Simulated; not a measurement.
# AlHO2 (SMILES [O]=[Al][OH]) at MP2/STO-3G

What is the vertical singlet–triplet gap of AlHO2 at MP2/STO-3G? 

Program for the calculation: unnamed code.

## Step 1: Starting point

AlHO2: 4 atoms, total charge 0, spin state singlet. As SMILES, `[O]=[Al][OH]`. The shape comes from GFN2-xTB, which is rough for such elements, and wasn't checked as a minimum.

Bond lengths: O1–Al2 1.572 Å, Al2–O3 1.628 Å, O3–H4 0.949 Å. Angles: O1–Al2–O3 180.0°, Al2–O3–H4 179.6°.

## Step 2: A single-point energy at MP2/STO-3G

The input, molecule.yaml:

```yaml
crystal:
  periodic: [false, false, false]
  atoms:
    - {symbol: O, position_ang: [-1.605830, -1.403740, -0.651200]}
    - {symbol: Al, position_ang: [-0.474020, -0.415070, -0.191330]}
    - {symbol: O, position_ang: [0.698750, 0.609040, 0.285100]}
    - {symbol: H, position_ang: [1.381100, 1.209770, 0.557430]}
basis:
  gaussian:
    orbitals: STO-3G
accuracy: high
correlation:
  method: mp2
  frozen_orbitals: {Al: 5, H: 0, O: 1}
```

Launch:

```console
$ dft run molecule.yaml --threads 1 --pin off --max-ram 2610MiB --events-out events.jsonl --progress --plain --runs-dir runs
```

What it wrote:

```text
Warning: RAYON_NUM_THREADS=1 ignored (pool sized by the plan → 1); use --threads N
Functional definition: HF
  name "HF"
  exchange = exact_x
  correlation = 0
342 factors; integrals over basis functions are off by at most 1.7e-8 eV
mean field evaluation 1: about -10529.5082 eV, gradient 3.8e1 eV
mean field evaluation 2: about -10529.5325 eV, gradient 3.8e1 eV
mean field evaluation 4: about -10535.8033 eV, gradient 3.7e0 eV
mean field evaluation 8: about -10535.8704 eV, gradient 2.2e-1 eV
mean field -10535.87129175 eV, -387.1861285018 hartree, gradient 2.5e-8 eV, S^2 0.000000; 0 other end points of the search recorded, 0 dependent functions left out
7 core orbitals not correlated: weight in the atoms' cores, before any rotation towards them, 1.000 or more for the frozen orbitals, at most 0.000 for the correlated occupied ones
reference -10535.87129175 eV, -387.1861285018 hartree; 8, 8 occupied and 5, 5 virtual orbitals, 342 factors
second order -3.60387072 eV of doubles, -0.00000000 eV of singles
Total energy: -10539.47516247 eV, -387.3185683079 hartree
```

It took 0.14 s on 1 thread of Intel Xeon 6975P-C (Granite Rapids), shared host.

## Step 3: The triplet at the same level

The input, in.yaml:

```yaml
basis:
  gaussian:
    orbitals: STO-3G
crystal:
  periodic: [false, false, false]
  atoms:
    - symbol: O
      position_ang: [-1.605830, -1.403740, -0.651200]
    - symbol: Al
      position_ang: [-0.474020, -0.415070, -0.191330]
    - symbol: O
      position_ang: [0.698750, 0.609040, 0.285100]
    - symbol: H
      position_ang: [1.381100, 1.209770, 0.557430]
magnetization:
  spin_polarized: true
  initial_magnetization: 2
correlation:
  method: mp2
  frozen_orbitals: {Al: 5, H: 0, O: 1}
accuracy: high
```

Launch:

```console
$ dft run in.yaml --threads 1 --pin off --max-ram 2610MiB --events-out events.jsonl --progress --plain --runs-dir runs
```

What it wrote:

```text
Warning: RAYON_NUM_THREADS=1 ignored (pool sized by the plan → 1); use --threads N
Functional definition: HF
  name "HF"
  exchange = exact_x
  correlation = 0
342 factors; integrals over basis functions are off by at most 1.7e-8 eV
mean field evaluation 1: about -10530.2615 eV, gradient 1.8e1 eV
mean field evaluation 2: about -10530.3379 eV, gradient 1.8e1 eV
mean field evaluation 4: about -10533.8340 eV, gradient 2.0e0 eV
mean field evaluation 8: about -10533.9626 eV, gradient 5.7e-4 eV
mean field evaluation 16: about -10533.9615 eV, gradient 4.5e-3 eV
mean field evaluation 32: about -10533.9615 eV, gradient 1.1e-6 eV
mean field evaluation 64: about -10533.9614 eV, gradient 6.4e-2 eV
mean field evaluation 96: about -10533.9586 eV, gradient 4.4e-1 eV
mean field evaluation 128: about -10533.9615 eV, gradient 2.5e-5 eV
mean field -10533.96150437 eV, -387.1159451099 hartree, gradient 9.2e-8 eV, S^2 2.010324; 7 other end points of the search recorded, 0 dependent functions left out
7 core orbitals not correlated: weight in the atoms' cores, before any rotation towards them, 1.000 or more for the frozen orbitals, at most 0.000 for the correlated occupied ones
reference -10533.96150437 eV, -387.1159451099 hartree; 9, 7 occupied and 4, 6 virtual orbitals, 342 factors
second order -1.89741027 eV of doubles, -0.00000000 eV of singles
Total energy: -10535.85891463 eV, -387.1856736510 hartree
```

Run time: 1.1 s. Hardware: 1 thread of Intel Xeon 6975P-C (Granite Rapids), shared host.

## Step 4: Outcome

At MP2/STO-3G, 7 core orbitals frozen:

```
                                            quantity          value
                               singlet: total energy  -387.31857 Eh
singlet: correlation energy (7 core orbitals frozen)     -132.4 mEh
                               triplet: total energy  -387.18567 Eh
triplet: correlation energy (7 core orbitals frozen)      -69.7 mEh
                                       triplet: ⟨S²⟩          2.010
    vertical energy of the triplet above the singlet       3.616 eV
```

In words: At this shape the triplet lies 3.62 eV (83 kcal/mol) above the singlet.
